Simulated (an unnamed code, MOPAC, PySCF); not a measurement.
Bonds to the group Y in Y-SnCl3. Gas-phase values, no solvent. Each species was relaxed from one start; no search for lower structures was made at this level. In the def2 sets, heavy atoms carry core potentials. Strings in code marks are SMILES.

Quantity: electronic energy of homolysis of the metal–ligand bond (relaxed doublet parts, no counterpoise, zero-point or spin–orbit term), in kJ/mol. Semi-empirical values (MOPAC) are differences of heats of formation.

Level 1: CAM-B3LYP-D3(BJ)/def2-TZVP // PBE0-D3(BJ)/def2-SVP (unnamed code)
Level 2: PBE-D3(BJ)/def2-TZVP // PBE0-D3(BJ)/def2-SVP (unnamed code)
Level 3: B3LYP/6-31G* (LANL2DZ on Sn) // PBE0-D3(BJ)/def2-SVP (PySCF)
Level 4: AM1 // PBE0-D3(BJ)/def2-SVP (MOPAC)

| species | level 1 | level 2 | level 3 | level 4 |
|---|---|---|---|---|
| methyl: `[CH3][Sn]([Cl])([Cl])[Cl]` | 284.4 | 278.6 | 288.2 | 155.1 |
| but-3-enyl: `C=CC[CH2][Sn]([Cl])([Cl])[Cl]` (C–C–C–C torsion -116°, C–C–C–Sn torsion 180°) | ___ | 264.7 | ___ | 112.4 |
| n-butyl: `CCC[CH2][Sn]([Cl])([Cl])[Cl]` (C–C–C–C torsion 180°, C–C–C–Sn torsion -180°) | 272.5 | 266.0 | ___ | 112.1 |
| vinyl: `[Cl][Sn]([Cl])([Cl])[CH]=C` | 306.0 | 295.2 | ___ | 197.5 |
| tert-butyl: `C[C](C)(C)[Sn]([Cl])([Cl])[Cl]` | 246.8 | ___ | 235.0 | ___ |
| 2,2,2-trifluoroethyl: `[Cl][Sn]([Cl])([CH2]C(F)(F)F)[Cl]` | ___ | 256.4 | 263.4 | 85.4 |
| isopropyl: `[Cl][Sn]([Cl])([CH](C)C)[Cl]` | 255.7 | 249.7 | 250.0 | 76.9 |
| ethyl: `C[CH2][Sn]([Cl])([Cl])[Cl]` | 268.3 | 262.2 | 267.6 | ___ |

**Question.** Fill in the missing entries.

**Answer.** 
- but-3-enyl: `C=CC[CH2][Sn]([Cl])([Cl])[Cl]` (C–C–C–C torsion -116°, C–C–C–Sn torsion 180°), level 1: 271.0
- but-3-enyl: `C=CC[CH2][Sn]([Cl])([Cl])[Cl]` (C–C–C–C torsion -116°, C–C–C–Sn torsion 180°), level 3: 269.4
- n-butyl: `CCC[CH2][Sn]([Cl])([Cl])[Cl]` (C–C–C–C torsion 180°, C–C–C–Sn torsion -180°), level 3: 270.9
- vinyl: `[Cl][Sn]([Cl])([Cl])[CH]=C`, level 3: 306.8
- tert-butyl: `C[C](C)(C)[Sn]([Cl])([Cl])[Cl]`, level 2: 240.7
- tert-butyl: `C[C](C)(C)[Sn]([Cl])([Cl])[Cl]`, level 4: 44.8
- 2,2,2-trifluoroethyl: `[Cl][Sn]([Cl])([CH2]C(F)(F)F)[Cl]`, level 1: 264.9
- ethyl: `C[CH2][Sn]([Cl])([Cl])[Cl]`, level 4: 113.9
